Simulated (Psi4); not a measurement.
# C2HCl3 (trichloroethylene): HF/6-31G(d) (spherical functions)

What is the energy change on altering one bond length of C2HCl3 (trichloroethylene) at HF/6-31G* (spherical functions)? 

The calculation is run with Psi4 1.11.

**1. The molecule**

The species is C2HCl3 (6 atoms), meant as a singlet with charge 0. As SMILES, `ClC=C(Cl)Cl`. Geometry: relaxed at PBE0-D4/def2-TZVP.

Bond lengths: Cl1–C2 1.701 Å, C2–C3 1.329 Å, C3–Cl4 1.702 Å, C3–Cl5 1.714 Å, C2–H6 1.081 Å. Angles: Cl1–C2–C3 123.8°, C2–C3–Cl4 124.1°, C2–C3–Cl5 120.1°, Cl4–C3–Cl5 115.8°, Cl1–C2–H6 115.6°, C3–C2–H6 120.6°.

**2. Energy and forces at HF/6-31G(d) (spherical functions)**

The input, job.in:

```
memory 2200 MB

molecule system {
  0 1
  Cl
  C 1 1.701383
  C 2 1.329033 1 123.84581
  Cl 3 1.701881 2 124.09636 1 -0.00679
  Cl 3 1.713583 2 120.08406 1 179.99304
  H 2 1.080767 3 120.55577 4 179.99209
  units angstrom
  symmetry c1
}

set {
  puream        true
  e_convergence 1e-09
  d_convergence 1e-08
  scf_type      pk
}

energy_value = gradient("scf/6-31G*")
```

Run with:

```
$ psi4 -n 1 job.in job.out
```

job.out:

```text
[...]
  Running in c1 symmetry.
[...]
  Nuclear repulsion =  319.881900145087911
[...]
  Multiplicity = 1
[...]
  Nalpha       = 32
  Nbeta        = 32
[...]
    Number of basis functions: 84
[...]
   @RHF iter   1: -1454.66094898713618   -3.23029e-03   3.21859e-03 ADIIS/DIIS
[...]
   @RHF iter  12: -1454.71308268700295   -6.82121e-13   3.82598e-09 DIIS
[...]
    Orbital Energies [Eh]
    ---------------------
    Doubly Occupied:
       1A   -104.853542     2A   -104.852570     3A   -104.846045
       4A    -11.376848     5A    -11.327394     6A    -10.592873
       7A    -10.591992     8A    -10.585502     9A     -8.061575
      10A     -8.060710    11A     -8.057833    12A     -8.057731
      13A     -8.056883    14A     -8.056881    15A     -8.054203
      16A     -8.050542    17A     -8.050513    18A     -1.248265
      19A     -1.168530    20A     -1.126990    21A     -0.994862
      22A     -0.778080    23A     -0.686536    24A     -0.653030
      25A     -0.593433    26A     -0.571292    27A     -0.511039
      28A     -0.501491    29A     -0.486021    30A     -0.480588
      31A     -0.460375    32A     -0.365919
[...]
  @RHF Final Energy: -1454.71308268700295
   => Energetics <=
    Nuclear Repulsion Energy =            319.8819001450879114
    One-Electron Energy =               -2644.8697843745590035
    Two-Electron Energy =                 870.2748015424681398
    Total Energy =                      -1454.7130826870029523
[...]
 Multipole Moments:
 ------------------------------------------------------------------------------------
     Multipole            Electronic (a.u.)      Nuclear  (a.u.)        Total (a.u.)
 ------------------------------------------------------------------------------------
 L = 1.  Multiply by 2.5417464519 to convert [e a0] to [Debye]
 Dipole X            :          0.0000092           -0.0000229           -0.0000138
 Dipole Y            :         -1.9015213            2.3168577            0.4153365
 Dipole Z            :         -0.0552598            0.2037940            0.1485342
 Magnitude           :                                                    0.4410973
[...]
  -Total Gradient:
     Atom            X                  Y                   Z
    ------   -----------------  -----------------  -----------------
       1        0.000003075941    -0.002242006191     0.008308504546
       2        0.000001739299     0.008136231529    -0.019667942658
       3        0.000000123602    -0.020656930059     0.012538811574
       4       -0.000002330938     0.007693087631     0.001589859792
       5        0.000002554873    -0.000193483885    -0.006623015004
       6       -0.000005162776     0.007263100978     0.003853781796
[...]
```

Run time: 6.9 s. Hardware: 1 thread of INTEL XEON PLATINUM 8581C at 2.30GHz (Emerald Rapids), shared host; peak memory 0.28 GiB.

**3. The distorted shape**

The input, calc.py:

```python
import psi4

psi4.set_memory('2200 MB')
psi4.set_num_threads(1)
psi4.set_output_file('output.dat', False)

mol = psi4.geometry("""
0 1
Cl
C 1 1.701383
C 2 1.329033 1 123.84581
Cl 3 1.701881 2 124.09636 1 -0.00679
Cl 3 1.713583 2 120.08406 1 179.99304
H 2 2.377701 3 120.55577 4 179.99209
units angstrom
symmetry c1
no_reorient
no_com
""")

psi4.set_options({
    'basis': '6-31G*',
    'reference': 'rhf',
    'puream': True,
    'e_convergence': 1e-09,
    'd_convergence': 1e-08,
    'scf_type': 'pk',
})

e, wfn = psi4.gradient('scf', return_wfn=True)
psi4.oeprop(wfn, 'MULLIKEN_CHARGES', 'LOWDIN_CHARGES', 'MAYER_INDICES', title='SCF')
print('gradient / Eh bohr^-1')
print(e.np.round(6))
print(f'energy = {wfn.energy():.10f} Eh')
```

Run with:

```
$ python calc.py
```

output.dat, cut to the lines that bear on the results:

```text
[...]
  Running in c1 symmetry.
[...]
  Nuclear repulsion =  315.320198589235190
[...]
  Multiplicity = 1
[...]
  Nalpha       = 32
  Nbeta        = 32
[...]
    Number of basis functions: 84
[...]
   @RHF iter   1: -1454.41474645894232   -1.49731e-01   3.03942e-03 ADIIS/DIIS
[...]
   @RHF iter  13: -1454.48442167457392   -5.00222e-12   4.19164e-09 DIIS
[...]
  @RHF Final Energy: -1454.48442167457392
   => Energetics <=
    Nuclear Repulsion Energy =            315.3201985892351900
    One-Electron Energy =               -2635.3943157774415340
    Two-Electron Energy =                 865.5896955136325914
    Total Energy =                      -1454.4844216745736958
[...]
 Multipole Moments:
 ------------------------------------------------------------------------------------
     Multipole            Electronic (a.u.)      Nuclear  (a.u.)        Total (a.u.)
 ------------------------------------------------------------------------------------
 L = 1.  Multiply by 2.5417464519 to convert [e a0] to [Debye]
 Dipole X            :          0.0000315           -0.0000437           -0.0000122
 Dipole Y            :         -3.1859158            3.4297652            0.2438495
 Dipole Z            :         -0.7909018            0.7369722           -0.0539296
 Magnitude           :                                                    0.2497418
[...]
  -Total Gradient:
     Atom            X                  Y                   Z
    ------   -----------------  -----------------  -----------------
       1        0.000002359255    -0.011595741878    -0.008701971711
       2        0.000000768480    -0.023934773275    -0.018456467077
       3       -0.000001635262    -0.042141329182    -0.001775347485
       4       -0.000000887357     0.008990615828     0.003912817381
       5        0.000002113011     0.002315660440    -0.005795782538
       6       -0.000002718127     0.066365568067     0.030816751462
[...]
  Mulliken Charges: (a.u.)
   Center  Symbol    Alpha    Beta     Spin     Total
       1    CL     8.45845  8.45845  0.00000  0.08310
       2     C     3.04570  3.04570  0.00000 -0.09140
       3     C     3.11454  3.11454  0.00000 -0.22909
[...]
```

The script printed:

```text
gradient / Eh bohr^-1
[[ 2.0000e-06 -1.1596e-02 -8.7020e-03]
 [ 1.0000e-06 -2.3935e-02 -1.8456e-02]
 [-2.0000e-06 -4.2141e-02 -1.7750e-03]
 [-1.0000e-06  8.9910e-03  3.9130e-03]
 [ 2.0000e-06  2.3160e-03 -5.7960e-03]
 [-3.0000e-06  6.6366e-02  3.0817e-02]]
energy = -1454.4844216746 Eh
```

It took 6.9 s on 1 thread of INTEL XEON PLATINUM 8581C at 2.30GHz (Emerald Rapids), shared host; peak memory 0.28 GiB.

**4. Outcome**

At HF/6-31G* (spherical functions):

```
                                                         quantity           value
                                        first shape: total energy  -1454.71308 Eh
                                       first shape: dipole moment          1.12 D
                                         first shape: HOMO energy        -9.96 eV
                                         first shape: LUMO energy         3.36 eV
                                       first shape: HOMO–LUMO gap        13.31 eV
                            first shape: largest force on an atom      1.243 eV/Å
                                    distorted shape: total energy  -1454.48442 Eh
                                   distorted shape: dipole moment          0.63 D
                                     distorted shape: HOMO energy       -10.10 eV
                                     distorted shape: LUMO energy        -1.08 eV
                                   distorted shape: HOMO–LUMO gap         9.03 eV
                        distorted shape: largest force on an atom      3.763 eV/Å
energy change with the C2–H6 bond stretched from 1.081 to 2.378 Å        6.222 eV
```

What this shows: One bond (distorted shape) is far stretched, which a spin-restricted single reference describes badly; a broken-symmetry solution may lie lower. With the C2–H6 bond stretched from 1.081 to 2.378 Å the energy rises by 6.22 eV (143 kcal/mol). The first shape isn't relaxed at this level, so the change isn't measured from a minimum. A restricted reference can't describe the breaking bond well at this length. The largest force (first shape) is 1.24 eV/Å: the shape isn't a stationary point for this species at this level.
